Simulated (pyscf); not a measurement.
H₂B–F + ammonia (NH₃) -> H₂B–NH₂ + hydrogen fluoride (HF), a four-centre exchange (singlet surface; B–F, H–N broken, B–N, F–H formed). PySCF, gas phase, ωB97X-D3(BJ)/def2-SVP geometries. MP2 and CC: frozen core, UHF for open shells. ΔMP2 is the change of the MP2 total energy from the triple- to the quadruple-zeta basis. Energies in kcal/mol from the separated reactants.

Small-basis levels: PySCF, no dispersion term, spherical d functions. AM1 to PM7: differences of heats of formation from MOPAC. GFN2-xTB: tblite. Cost: rough CPU time at the saddle relative to B3LYP/6-31G*, from one job on a shared machine.

```tsv
level	barrier	reaction energy	cost
HF/STO-3G	12.6	+13.6	0.07
HF/3-21G	?	+7.7	0.10
BP86/6-31G*	5.3	+8.9	2
B3LYP/STO-3G	-9.7	+21.4	0.7
B3LYP/6-311+G**	10.7	-2.6	2
GFN2-xTB	20.3	+8.8	–
PM6	?	-4.1	–
CCSD(T)/def2-TZVPP + ΔMP2(QZVPP)	?	-0.7	–
```

What belongs in the gaps?


- HF/3-21G, barrier: 6.4
- PM6, barrier: 14.7
- CCSD(T)/def2-TZVPP + ΔMP2(QZVPP), barrier: 11.3

Against the last row the barrier runs from -21.0 (B3LYP/STO-3G) to +9.0 kcal/mol (GFN2-xTB); B3LYP/6-311+G** happens to lie closest here (0.6 kcal/mol apart). At HF/STO-3G, HF/3-21G, BP86/6-31G*, B3LYP/STO-3G this geometry lies under one side, so the entry may be no barrier of that level: it is a single point on another level's saddle. CCSD(T)/def2-TZVPP + ΔMP2(QZVPP) has limits of its own. On the reactant side the descent ends in an adduct with a B–N contact, 21.9 kcal/mol under the separated species and 31.6 kcal/mol under the saddle at ωB97X-D3(BJ)/def2-TZVP. On the product side the descent ends in a complex, 4.7 kcal/mol under the separated species and 13.9 kcal/mol under the saddle at ωB97X-D3(BJ)/def2-TZVP. What is counted as formed (B–N) is already present as a longer contact in the reactant adduct; forming that adduct is a step of its own. This is the saddle that the search found; another between the same sides may lie lower. The CCSD(T) − MP2 part came from the unnamed code, without density fitting, on the same reference.
